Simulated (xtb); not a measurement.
C6H6O, charge +2, singlet, geometry from GFN2-xTB of the parent state (a state made from the parent by changing its charge); GFN2-xTB (xtb).

xtb was given this input:
```
$ xtb mol.xyz --gfn 2 --chrg 2 --uhf 0 --json

# file mol.xyz
13

O      2.25929320    -0.29892068    -0.28712446
C      0.92244864    -0.11050524    -0.11205138
C      0.05727731    -1.12549274    -0.50891663
C     -1.30520280    -0.96955503    -0.34668122
C     -1.81889765     0.19127970     0.20900119
C     -0.95832694     1.20012836     0.60342332
C      0.40838273     1.05388413     0.44525121
H      2.74204289     0.47491188     0.02742443
H      0.47387468    -2.02215763    -0.93948404
H     -1.97160197    -1.76074735    -0.65658382
H     -2.88462060     0.30834032     0.33369615
H     -1.34920352     2.10862118     1.03755651
H      1.08107514     1.84396194     0.75422755
```

### Question
What does xtb print? Leave out banner, timings and long lists.

### Answer

```
   ID    Z sym.   atoms
    1    8 O      1
    2    6 C      2-7
    3    1 H      8-13

           -------------------------------------------------
          |                Calculation Setup                |
           -------------------------------------------------

           -------------------------------------------------
          |                 G F N 2 - x T B                 |
           -------------------------------------------------

          ...................................................
          :                      SETUP                      :
          :.................................................:
          :  # basis functions                  34          :
          :  # atomic orbitals                  34          :
          :  # shells                           20          :
          :  # electrons                        34          :
          :  max. iterations                   250          :
          :  Hamiltonian                  GFN2-xTB          :
          :  restarted?                      false          :
          :  GBSA solvation                  false          :
          :  PC potential                    false          :
          :  electronic temp.          300.0000000     K    :
          :  accuracy                    1.0000000          :
          :  -> integral cutoff          0.2500000E+02      :
          :  -> integral neglect         0.1000000E-07      :
          :  -> SCF convergence          0.1000000E-05 Eh   :
          :  -> wf. convergence          0.1000000E-03 e    :
          :  Broyden damping             0.4000000          :
          :  net charge                          2          :
          :  unpaired electrons                  0          :
          ...................................................

 iter      E             dE          RMSdq      gap      omega  full diag
   1    -18.9831458 -0.189831E+02  0.602E+00    0.82       0.0  T
   2    -18.8447974  0.138348E+00  0.441E+00    0.17       1.0  T
   3    -18.9205399 -0.757425E-01  0.403E+00    0.79       1.0  T
   4    -19.0146590 -0.941191E-01  0.240E+00    0.45       1.0  T
   5    -19.0197944 -0.513537E-02  0.163E+00    0.30       1.0  T
   6    -19.0357965 -0.160021E-01  0.132E+00    0.20       1.0  T
   7    -19.0353057  0.490785E-03  0.135E+00    0.21       1.0  T
   8    -19.0346367  0.668983E-03  0.116E+00    0.01       1.0  T
   9    -19.0448056 -0.101688E-01  0.556E-01    0.10       1.0  T
  10    -19.0452814 -0.475875E-03  0.430E-01    0.09       1.0  T
  11    -19.0457417 -0.460233E-03  0.340E-01    0.04       1.0  T
  12    -19.0463565 -0.614874E-03  0.191E-01    0.05       1.0  T
  13    -19.0466508 -0.294246E-03  0.156E-02    0.06       1.8  T
  14    -19.0466521 -0.135170E-05  0.576E-03    0.06       4.8  T
  15    -19.0466524 -0.281152E-06  0.848E-04    0.06      32.7  T
  16    -19.0466524  0.110442E-07  0.175E-03    0.06      15.8  T
  17    -19.0466524 -0.241506E-07  0.231E-04    0.06     120.0  T

   *** convergence criteria satisfied after 17 iterations ***

         :::::::::::::::::::::::::::::::::::::::::::::::::::::
         ::                     SUMMARY                     ::
         :::::::::::::::::::::::::::::::::::::::::::::::::::::
         :: total energy             -18.722171674192 Eh    ::
         :: gradient norm              0.180697730562 Eh/a0 ::
         :: HOMO-LUMO gap              0.061831886461 eV    ::
         ::.................................................::
         :: SCC energy               -19.046641740236 Eh    ::
         :: -> isotropic ES            0.401387525737 Eh    ::
         :: -> anisotropic ES         -0.037488281724 Eh    ::
         :: -> anisotropic XC          0.015425867101 Eh    ::
         :: -> dispersion             -0.007063464787 Eh    ::
         :: repulsion energy           0.324470066044 Eh    ::
         :: add. restraining           0.000000000000 Eh    ::
[...]
        20                         -0.6674056             -18.1610
        21                         -0.5373755             -14.6227
        22                         -0.3593444              -9.7783
        23                         -0.2841179              -7.7312
        24                         -0.2521147              -6.8604
        25                         -0.2404918              -6.5441
        26                         -0.2253400              -6.1318
        27                         -0.2185565              -5.9472
        28                         -0.1924604              -5.2371
       ...                                ...                  ...
        34                          0.2306431               6.2761
      -------------------------------------------------------------
                  HL-Gap            0.0022723 Eh            0.0618 eV
             Fermi-level           -0.8429142 Eh          -22.9369 eV

     #   Z          covCN         q      C6AA      α(0)
     1   8 O        1.660    -0.092    15.730     5.354
     2   6 C        2.847     0.263    22.571     7.786
     3   6 C        2.919     0.041    27.080     8.534
     4   6 C        2.921     0.045    26.988     8.519
     5   6 C        2.919     0.108    25.614     8.299
     6   6 C        2.921     0.049    26.895     8.504
     7   6 C        2.919     0.012    27.736     8.636
     8   1 H        0.805     0.428     0.437     1.038
     9   1 H        0.926     0.240     0.915     1.496
    10   1 H        0.926     0.241     0.911     1.493
    11   1 H        0.926     0.218     1.011     1.572
    12   1 H        0.926     0.239     0.921     1.501
    13   1 H        0.925     0.206     1.070     1.618

 Mol. C6AA /au·bohr⁶  :       1611.386371
 Mol. C8AA /au·bohr⁸  :      40736.140060
 Mol. α(0) /au        :         64.350946

Wiberg/Mayer (AO) data.
largest (>0.10) Wiberg bond orders for each atom

 ---------------------------------------------------------------------------
     #   Z sym  total        # sym  WBO       # sym  WBO       # sym  WBO
 ---------------------------------------------------------------------------
     1   8 O    2.398 --     2 C    1.424     8 H    0.796
     2   6 C    3.732 --     1 O    1.424     7 C    1.131     3 C    1.114
     3   6 C    3.787 --     4 C    1.603     2 C    1.114     9 H    0.860
     4   6 C    3.830 --     3 C    1.603     5 C    1.240    10 H    0.841
     5   6 C    3.591 --     4 C    1.240     6 C    1.224    11 H    0.923
     6   6 C    3.824 --     7 C    1.607     5 C    1.224    12 H    0.843
     7   6 C    3.830 --     6 C    1.607     2 C    1.131    13 H    0.890
     8   1 H    0.814 --     1 O    0.796
     9   1 H    0.884 --     3 C    0.860
    10   1 H    0.864 --     4 C    0.841
    11   1 H    0.952 --     5 C    0.923
    12   1 H    0.865 --     6 C    0.843
    13   1 H    0.916 --     7 C    0.890
 ---------------------------------------------------------------------------

Topologies differ in total number of bonds
Writing topology from bond orders to xtbtopo.mol

molecular dipole:
                 x           y           z       tot (Debye)
 q only:       -0.337       0.461       0.230
   full:       -0.200       0.629       0.296       1.838
molecular quadrupole (traceless):
                xx          xy          yy          xz          yz          zz
 q only:       16.668       3.754      -0.201      -0.832       8.852     -16.467
  q+dip:       18.408       4.976       0.215      -0.587      10.184     -18.623
   full:       16.173       4.957      -0.569      -0.173       8.034     -15.604

           -------------------------------------------------
          | TOTAL ENERGY              -18.722171674192 Eh   |
          | GRADIENT NORM               0.180697730562 Eh/α |
          | HOMO-LUMO GAP               0.061831886461 eV   |
           -------------------------------------------------

normal termination of xtb
```
